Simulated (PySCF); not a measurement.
NaCl, SMILES [Cl][Na]. Heavy atoms are numbered as in [Na:1][Cl:2].

The structure is a stationary point at B3LYP-D3(BJ)/def2-TZVPD.

The numbers are results of PySCF with HF/def2-TZVPD, not measurements.

Mulliken values depend strongly on the basis, most of all with diffuse functions as here. Atomic charges (e), one atom of each kind:

```tsv
atom	Mulliken	meta-Löwdin	IAO
Na1	0.90	0.87	?
Cl2	-0.90	-0.87	?
```

Question: Complete the blanks. (Estimate from the structure and the level; the computed values follow.)

Answer: 
- Na1, IAO: 0.88
- Cl2, IAO: -0.88
